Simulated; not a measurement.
A basis-limit estimate, worked out

An elementary step of C3H6O2, singlet (C₃H₆O₂ (COC(C)=O) → C₃H₆O₂ (C=C(O)OC); bonds formed: H1–O6; bonds broken: H1–C2). “Start” is the structure reached by relaxing down from the saddle towards the reactants; PBE0-D4/def2-TZVP structures. The saddle:

H1  (1.313, -0.015, 1.426)
C2  (1.716, 0.755, 0.185)
C3  (0.400, 0.235, 0.191)
O4  (-0.393, 0.082, -0.831)
C5  (-1.583, -0.687, -0.626)
O6  (0.086, -0.195, 1.362)
H7  (2.292, 0.780, -0.732)
H8  (1.796, 1.660, 0.786)
H9  (-1.357, -1.587, -0.056)
H10  (-1.950, -0.935, -1.619)
H11  (-2.321, -0.092, -0.087)
(Å)

Computed with an electronic-structure code (basis: def2-TZVPP and def2-QZVPP); correlated methods freeze the cores.

Energies in eV:

| quantity | saddle | start |
| --- | --- | --- |
| Hartree–Fock, triple zeta (X = 3) | -7260.20804 | -7264.03840 |
| Hartree–Fock, quadruple zeta (X = 4) | -7260.53984 | -7264.37612 |
| MP2 correlation, X = 3 | -26.98220 | -26.31900 |
| MP2 correlation, X = 4 | -28.89572 | -28.21911 |
| CCSD(T) correlation, X = 3 | -28.78310 | -28.18115 |

(1) Work out the barrier at the basis limit: extrapolate Hartree–Fock as E(X) = E∞ + A exp(−7.88 √X) and the MP2 correlation as E(X) = E∞ + B X^−2.97 (the exponents that Neese and Valeev fitted for def2-TZVPP and QZVPP), then add CCSD(T) − MP2 in triple zeta.

T1 diagnostic: at most 0.017.

Answers

(1) Each step is linear, so take the differences first (saddle − start): Hartree–Fock 3.83036 (X = 3) and 3.83628 (X = 4); MP2 correlation -0.66320 and -0.67661; CCSD(T) correlation -0.60195.
Two points give E∞ = E(4) + w [E(4) − E(3)], with w = 1/(exp(7.88 (2 − √3)) − 1) = 0.1377 for Hartree–Fock and w = 1/((4/3)^2.97 − 1) = 0.7407 for the correlation.
Hartree–Fock: 3.83628 + 0.1377 × 0.00592 = 3.8371 eV.
MP2 correlation: -0.67661 + 0.7407 × (-0.01341) = -0.6865 eV.
CCSD(T) − MP2: -0.60195 − (-0.66320) = 0.0613 eV.
Sum: 3.8371 + (-0.6865) + 0.0613 = 3.2119 eV, or 74.07 kcal/mol. Plain CCSD(T) in triple zeta gives 3.2284 eV, so the larger basis shifts the result by -0.0165 eV.

For scale, one of the runs: CCSD(T)/def2-TZVPP, 239 basis functions, launched by `dft run in.yaml --threads 4 --pin off --events-out ev --progress --plain --max-ram 9574MiB`. Time: 110 s of wall clock on 4 CPU threads of a Oxide Virtual Turin-like; the host was shared. Peak host memory: 5 GiB.
